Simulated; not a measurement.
## H5OPSi, SMILES [SiH3]OP: vertical energies of changing the electron count, step by step

Program: an electronic-structure code, Python API.

Interactive session:
```pycon
>>> import dft
>>> from ase import Atoms
>>> def energy(molecule, charge=0, unpaired=0):
...     calc = molecule.calculation().basis(gaussian="aug-cc-pVDZ").functional("pbe")
...     if charge:
...         calc = calc.charge(charge)
...     if unpaired:
...         calc = calc.spin("collinear", total=unpaired)
...     report = calc.run(threads=1).report
...     if report["published_state_doubts"]:
...         print("  doubts:", report["published_state_doubts"])
...     return report["free_energy_ev"]
...
>>> atoms = Atoms(["Si", "O", "P", "H", "H", "H", "H", "H"], positions=[
...     (-0.6126, 0.8272, -0.4528),
...     (0.7984, 0.168, -0.1019),
...     (0.6425, -0.9923, 1.003),
...     (-1.535, -0.1304, -1.0049),
...     (-0.4562, 1.9003, -1.5263),
...     (-1.2516, 1.5444, 0.7307),
...     (2.0771, -1.3064, 1.1445),
...     (0.4296, -2.068, 0.1518),
... ])
>>> geometry = dft.Crystal.molecule_from_ase(atoms)
>>> # total-energy differences at one geometry
>>> parent = energy(geometry, 0, 0)

>>> cation = energy(geometry, 1, 1)
>>> print(f"E(N)   = {parent:.5f} eV")
E(N)   = -19283.98256 eV
>>> print(f"E(N-1) = {cation:.5f} eV  (1 unpaired)")
E(N-1) = -19274.47369 eV  (1 unpaired)
>>> print(f"vertical ionisation energy {cation - parent:.3f} eV")
vertical ionisation energy 9.509 eV
>>> anion = energy(geometry, -1, 1)
>>> print(f"E(N+1) = {anion:.5f} eV  (1 unpaired)")
E(N+1) = -19283.62723 eV  (1 unpaired)
>>> print(f"vertical electron affinity {parent - anion:.3f} eV" + ("" if anion < parent else " (unbound in this basis)"))
vertical electron affinity -0.355 eV (unbound in this basis)
>>> print(f"fundamental gap IP - EA = {cation + anion - 2 * parent:.3f} eV")
fundamental gap IP - EA = 9.864 eV
```

At this unrelaxed geometry removing an electron costs 9.51 eV and an added one is unbound in this basis (by 0.36 eV).

Total energies depend on the basis set; only differences at equal settings carry meaning. The geometry is a force-field or estimated start, not a minimum of this method, and the basis set is short of its limit. All parts are taken at fixed geometry, without zero-point energy. At an unrelaxed start these energies can be a whole eV from those at the minimum, and a small affinity can change sign. A negative electron affinity means that the anion is unbound here; its size hangs on the basis and tends to about zero as the basis grows, and so does its part in any gap built on it. Run time: 17 s on 1 thread of AMD EPYC 9R45 96-Core Processor (Zen 5), with other jobs on the host, peak memory 0.42 GiB.

(Lines on the test bed's own set-up are left out of the output.)
